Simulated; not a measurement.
**BH4+ (singlet): inputs that go wrong at distance B1–H3 = 1.474 Å**

3 inputs are run for BH4+ (singlet) as typed; the log has to tell whether the result can be used and what must change.

Computed with an electronic-structure code, Gaussian basis. Level: the settings change from run to run.

21 further runs of the same task are left out: 1 for a mislabelled method, 15 that didn't finish, 5 set aside as unsound or not needed.

### 1 What is computed

The geometry derives from a PBE0/def2-TZVP stationary point (not a proven minimum). One bond is set to the value named and the two fragments are kept rigid.

5 atoms, charge 1, spin multiplicity 1.

Atoms are counted from 1 here; the program's logs count them from 0.

Bond lengths: B1–H2 1.210 Å, B1–H4 1.210 Å, B1–H5 1.210 Å. Angles: H2–B1–H4 90.0°, H2–B1–H5 180.0°, H4–B1–H5 90.0°.

Coordinates:

```
B     0.00032    0.01258   -0.01275
H    -0.01527    0.87401    0.83708
H    -0.02566   -1.02268    1.03617
H     0.02164    0.86255   -0.87392
H     0.01590   -0.84884   -0.86258
```

### 2 Input 1

File in.yaml:

```yaml
crystal:
  periodic: [false, false, false]
  atoms:
    - {symbol: B, position_ang: [0.000316, 0.012583, -0.012749]}
    - {symbol: H, position_ang: [-0.015267, 0.874010, 0.837083]}
    - {symbol: H, position_ang: [-0.025656, -1.022684, 1.036166]}
    - {symbol: H, position_ang: [0.021639, 0.862550, -0.873921]}
    - {symbol: H, position_ang: [0.015899, -0.848843, -0.862582]}
basis:
  gaussian: {orbitals: cc-pVDZ}
total_charge: 1
magnetization: {spin_polarized: false, initial_magnetization: 1}
correlation: {active_space: {window: {electrons: 8, orbitals: 4}}}
output: {forces: true}
```

The run is started by

```console
$ dft run in.yaml --threads 1 --pin off --events-out ev --progress --plain --max-ram 2393MiB
```

Output:

```text
Error: a molecule whose nuclei and cores have a total charge of 9 cannot have a net charge of 1 together with 1 unpaired electrons
```

Run time: 0.03 s. Hardware: 1 thread of Intel Xeon Platinum 8375C at 2.90GHz, shared host.

**Diagnosis.** The run was refused. The number of unpaired electrons doesn't fit the electron count. Fix: make charge and initial_magnetization agree.

### 3 Input 2

File in.yaml:

```yaml
crystal:
  periodic: [false, false, false]
  atoms:
    - {symbol: B, position_ang: [0.000316, 0.012583, -0.012749]}
    - {symbol: H, position_ang: [-0.015267, 0.874010, 0.837083]}
    - {symbol: H, position_ang: [-0.025656, -1.022684, 1.036166]}
    - {symbol: H, position_ang: [0.021639, 0.862550, -0.873921]}
    - {symbol: H, position_ang: [0.015899, -0.848843, -0.862582]}
basis:
  gaussian: {orbitals: cc-pVDZ}
total_charge: 1
magnetization: {spin_polarized: false, initial_magnetization: 1}
hamiltonian: {pseudopotentials: {relativity: scalar}}
correlation: {active_space: {window: {electrons: 2, orbitals: 2}}}
output: {forces: true}
```

Launched as before.

Output:

```text
Error: a molecule whose nuclei and cores have a total charge of 9 cannot have a net charge of 1 together with 1 unpaired electrons
```

Run time: 0.03 s. Hardware: 1 thread of Intel Xeon Platinum 8375C at 2.90GHz, shared host.

**Diagnosis.** The run was refused. The number of unpaired electrons doesn't fit the electron count. Fix: make charge and initial_magnetization agree.

### 4 Input 3

File in.yaml:

```yaml
crystal:
  periodic: [false, false, false]
  atoms:
    - {symbol: B, position_ang: [0.000316, 0.012583, -0.012749]}
    - {symbol: H, position_ang: [-0.015267, 0.874010, 0.837083]}
    - {symbol: H, position_ang: [-0.025656, -1.022684, 1.036166]}
    - {symbol: H, position_ang: [0.021639, 0.862550, -0.873921]}
    - {symbol: H, position_ang: [0.015899, -0.848843, -0.862582]}
basis:
  gaussian: {orbitals: cc-pVDZ, point_charges: [{charge: 0.50, position_ang: [3.327, -0.735, -0.117]}]}
total_charge: 1
magnetization: {spin_polarized: false}
hamiltonian: {pseudopotentials: {relativity: none}}
correlation: {method: mp2, electrons: all}
accuracy: high
symmetry: c1
```

Launched as before.

Output:

```text
Error: YAML parse error: error: line 16 column 1: unknown field `symmetry`, expected one of crystal, accuracy, basis, kpoints, hamiltonian, magnetization, projection, total_charge, correlation, batch, efield, external_charges, scf, relax, neb, saddle, md, ramp, phonons, dielectric, real_time, elastic, magnetic_configurations, gw, evaluate, workflow, output, checkpoint, execution
  --> <input>:16:1
   |
14 | correlation: {method: mp2, electrons: all}
15 | accuracy: high
16 | symmetry: c1
   | ^ unknown field `symmetry`, expected one of crystal, accuracy, basis, kpoints, hamiltonian, magnetization, projection, total_charge, correlation, batch, efield, external_charges, scf, relax, neb, saddle, md, ramp, phonons, dielectric, real_time, elastic, magnetic_configurations, gw, evaluate, workflow, output, checkpoint, execution
```

It took 0.03 s on 1 thread of Intel Xeon Platinum 8375C at 2.90GHz, shared host.

What is wrong: The run was refused. The input holds a key that the program doesn't read here. Cure: remove it or spell it as the reference does.

### 5 How the runs ended

```tsv
input	level	ended	cause	time
1	CASSCF(8,4)/cc-pVDZ	refused	the number of unpaired electrons doesn't fit the electron count	0.03 s
2	CASSCF(2,2)/cc-pVDZ	refused	the number of unpaired electrons doesn't fit the electron count	0.03 s
3	MP2 on RHF/cc-pVDZ	refused	the input holds a key that the program doesn't read here	0.03 s
```

3 refused.
